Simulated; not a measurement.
Rock-salt BaS, relaxed (plane waves) with several semilocal functionals. Each gives its own volume and its own bulk modulus:

```csv
level,V0 (Å³/atom),bulk modulus (GPa),ln V0,ln B0
PBEsol-D3(BJ),30.631,50.8,3.4220,3.9279
LDA,30.831,50.8,3.4285,3.9279
PBE-D3(BJ),32.146,44.8,3.4703,3.8022
rVV10,33.081,45.2,3.4990,3.8111
r²SCAN,33.154,44.5,3.5012,3.7955
PBE,33.206,41.7,3.5027,3.7305
```

**Question.** Fit a straight line to ln B0 against ln V0. What does it predict for PBEsol, whose volume is 31.731 Å³/atom?

**Answer.** With x = ln V0 and y = ln B0: means 3.47062 and 3.83252; Σ(Δx Δy) = -0.0137, Σ(Δx²) = 0.00691, so the slope is -1.98. At x = 3.4573 the line gives y = 3.83252 + (-1.98) × (3.4573 − 3.47062) = 3.8589, or 47.4 GPa. The run with PBEsol gives 46.5 GPa, -1.9 % from the line. The rows used scatter about it by up to 3.8 %, while the largest value lies 22 % above the smallest. For comparison, PBE's own equation of state has B′ = 4.5, the slope −d ln B/d ln V at a fixed functional.

The program's density-functional and Hartree–Fock values are scalar-relativistic unless marked +SOC, with PAW data made under PBE.

The program is a quantum-chemistry and plane-wave code.
